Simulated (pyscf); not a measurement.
Elementary routes open to F–CH(F)–Cl (SMILES FC(F)Cl) + H• (SMILES [H]) in the gas phase (doublet surface):
A. F–CH₂–F (SMILES FCF) + Cl• (SMILES [Cl]) (C–Cl broken; C–H formed)
B. HF (SMILES F) + F–CH•–Cl (SMILES F[CH]Cl) (C–F broken; F–H formed)
C. F–CH•–F (SMILES F[CH]F) + HCl (SMILES Cl) (C–Cl broken; Cl–H formed)

Single points on ωB97X-D3(BJ)/def2-SVP structures (PySCF, gas phase). MP2 and CC: frozen core, UHF for open shells. ΔMP2 is the change of the MP2 total energy from the triple- to the quadruple-zeta basis.

### Question
Rank the routes by free-energy barrier at 1200 K, lowest first, for CCSD(T)/def2-TZVPP + ΔMP2(QZVPP) energies (ideal gas, 1 atm, RRHO with modes under 100 cm⁻¹ raised to 100, one conformer, R ln 2 for rigid chiral ones).

### Answer
C (1.60 eV), B (2.64 eV), A (3.07 eV)

Route C is the fastest of these, ahead of the next by 1.03 eV. The most stable products are those of B (ΔG = -1.39 eV), whose barrier is 1.03 eV higher: the kinetic and the thermodynamic product differ. At 298 K C is still the fastest. Only these routes are compared; each barrier is that of the saddle found, and lower ones may exist. The CCSD(T) − MP2 part came from the unnamed code, without density fitting, on the same reference. A UHF reference is spin-contaminated (<S²> up to 0.86), which harms MP2 most. Left out: orbital degeneracy and the spin-orbit lowering of Cl.
